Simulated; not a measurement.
Born–Oppenheimer molecular dynamics of BFH4 (6 atoms, charge 0, multiplicity 1). It starts at the highest image of a converged band, a first-order saddle point between two minima.

Level of theory: RKS B3LYP-D4/def2-SVP.

- ensemble: NVE (velocity Verlet)
- time step: 0.5 fs
- steps asked: 200
- starting velocities drawn for: 100 K
- seed: 5021

Frames 2.5 fs apart, positions in Å, forces in eV/Å.

Velocities at 70.0 fs (Å/ps):

```
B 0.67 -2.13 -10.71
F -0.91 0.16 8.76
H 0.42 -4.27 -19.24
H -5.33 7.16 -21.97
H 1.76 5.08 -9.87
H 13.11 11.85 0.76
```

```xyz
6
Properties=species:S:1:pos:R:3:forces:R:3 time_fs=70.0 energy_less_start_eV=-0.164 T=418
B 0.014 -0.345 -0.593 -0.74 0.84 0.25
F -0.003 0.044 1.964 -0.01 0.01 0.08
H 1.044 0.225 -0.761 0.46 -0.03 -0.07
H -0.980 0.371 -0.545 0.26 -0.42 -0.06
H -0.079 -1.529 -0.548 0.03 -0.36 0.01
H 0.369 -0.001 2.814 0.00 -0.04 -0.20
6
Properties=species:S:1:pos:R:3:forces:R:3 time_fs=72.5 energy_less_start_eV=-0.162 T=414
B 0.013 -0.347 -0.619 -0.55 1.04 0.02
F -0.005 0.044 1.986 -0.16 0.01 -0.26
H 1.057 0.213 -0.810 0.21 -0.11 0.04
H -0.983 0.374 -0.602 0.36 -0.48 0.02
H -0.075 -1.529 -0.572 -0.01 -0.41 0.08
H 0.404 0.027 2.814 0.15 -0.04 0.11
6
Properties=species:S:1:pos:R:3:forces:R:3 time_fs=75.0 energy_less_start_eV=-0.170 T=430
B 0.010 -0.345 -0.645 0.35 0.13 -0.19
F -0.008 0.045 2.007 -0.05 0.00 -0.07
H 1.083 0.195 -0.857 -0.20 -0.22 0.17
H -0.968 0.351 -0.656 -0.14 -0.05 0.09
H -0.070 -1.551 -0.591 0.00 0.16 0.11
H 0.445 0.054 2.816 0.04 -0.03 -0.11
6
Properties=species:S:1:pos:R:3:forces:R:3 time_fs=77.5 energy_less_start_eV=-0.151 T=392
B 0.009 -0.341 -0.672 0.88 -0.73 -0.24
F -0.011 0.045 2.028 0.06 0.00 0.08
H 1.098 0.164 -0.894 -0.29 -0.11 0.21
H -0.960 0.325 -0.706 -0.57 0.36 0.11
H -0.066 -1.564 -0.604 -0.01 0.52 0.12
H 0.489 0.078 2.812 -0.07 -0.03 -0.28
6
Properties=species:S:1:pos:R:3:forces:R:3 time_fs=80.0 energy_less_start_eV=-0.160 T=409
B 0.012 -0.341 -0.701 0.20 -0.55 -0.18
F -0.014 0.045 2.049 -0.13 -0.01 -0.21
H 1.098 0.127 -0.919 0.02 0.18 0.14
H -0.983 0.317 -0.749 -0.14 0.18 0.11
H -0.062 -1.550 -0.611 -0.06 0.21 0.14
H 0.531 0.101 2.794 0.11 -0.01 0.01
6
Properties=species:S:1:pos:R:3:forces:R:3 time_fs=82.5 energy_less_start_eV=-0.144 T=379
B 0.016 -0.344 -0.730 -0.67 0.18 -0.09
F -0.017 0.046 2.069 -0.07 -0.01 -0.15
H 1.099 0.101 -0.936 0.28 0.39 0.04
H -1.012 0.320 -0.786 0.51 -0.15 0.09
H -0.062 -1.525 -0.608 -0.12 -0.40 0.16
H 0.578 0.123 2.775 0.06 -0.01 -0.05
6
Properties=species:S:1:pos:R:3:forces:R:3 time_fs=85.0 energy_less_start_eV=-0.142 T=376
B 0.017 -0.346 -0.760 -0.50 0.30 0.05
F -0.020 0.046 2.089 0.16 0.02 0.08
H 1.114 0.096 -0.950 0.05 0.30 0.01
H -1.014 0.315 -0.818 0.55 -0.14 0.02
H -0.069 -1.520 -0.597 -0.10 -0.44 0.11
H 0.627 0.144 2.752 -0.17 -0.04 -0.28
6
Properties=species:S:1:pos:R:3:forces:R:3 time_fs=87.5 energy_less_start_eV=-0.150 T=390
B 0.015 -0.347 -0.789 0.40 -0.40 0.30
F -0.023 0.047 2.110 -0.01 -0.01 -0.10
H 1.131 0.108 -0.963 -0.36 0.05 0.02
H -0.987 0.304 -0.849 -0.03 0.22 -0.07
H -0.081 -1.538 -0.579 0.00 0.15 -0.06
H 0.669 0.163 2.715 0.00 -0.01 -0.09
6
Properties=species:S:1:pos:R:3:forces:R:3 time_fs=90.0 energy_less_start_eV=-0.133 T=358
B 0.015 -0.350 -0.817 0.78 -0.82 0.55
F -0.026 0.047 2.130 -0.10 -0.02 -0.18
H 1.129 0.124 -0.976 -0.37 -0.09 -0.02
H -0.961 0.305 -0.883 -0.48 0.43 -0.14
H -0.093 -1.548 -0.566 0.08 0.49 -0.20
H 0.711 0.182 2.671 0.09 0.00 -0.01
6
Properties=species:S:1:pos:R:3:forces:R:3 time_fs=92.5 energy_less_start_eV=-0.143 T=378
B 0.019 -0.358 -0.842 -0.01 -0.19 0.58
F -0.030 0.048 2.149 0.23 0.04 0.02
H 1.107 0.136 -0.990 0.06 -0.05 -0.08
H -0.959 0.330 -0.926 -0.11 0.06 -0.13
H -0.100 -1.532 -0.563 0.07 0.18 -0.19
H 0.756 0.200 2.626 -0.23 -0.05 -0.20
6
Properties=species:S:1:pos:R:3:forces:R:3 time_fs=95.0 energy_less_start_eV=-0.124 T=340
B 0.023 -0.366 -0.864 -0.80 0.85 0.38
F -0.032 0.048 2.168 0.15 0.02 -0.06
H 1.088 0.144 -1.008 0.42 0.01 -0.11
H -0.963 0.357 -0.976 0.36 -0.40 -0.05
H -0.104 -1.507 -0.571 0.01 -0.45 -0.04
H 0.789 0.215 2.570 -0.15 -0.04 -0.13
6
Properties=species:S:1:pos:R:3:forces:R:3 time_fs=97.5 energy_less_start_eV=-0.120 T=333
B 0.023 -0.369 -0.883 -0.55 1.05 0.21
F -0.034 0.049 2.188 -0.09 -0.03 -0.18
H 1.092 0.153 -1.032 0.27 -0.13 -0.03
H -0.949 0.363 -1.030 0.27 -0.42 0.00
H -0.106 -1.506 -0.581 0.01 -0.48 0.01
H 0.815 0.228 2.507 0.09 0.01 -0.01
```

Of the whole run (100 fs, mean temperature of the second half 417 K): The conserved energy stayed within 0.058 meV per atom of its start (net change 0.011 meV per atom), so the integration is sound. The kinetic energy rose, since the run started high on the potential surface and went downhill. It ends in pieces (BH3 + FH), so much of that is their flight and rotation, not heat. A run of 0.1 ps of so small a system gives no equilibrium averages. The orbitals stay closed-shell, which can raise the energy where a bond breaks towards radicals; this wasn't checked here.

Time of the run: 2.7 min on 1 thread of Arm Neoverse V1, with other jobs on the host, peak memory 0.088 GiB.
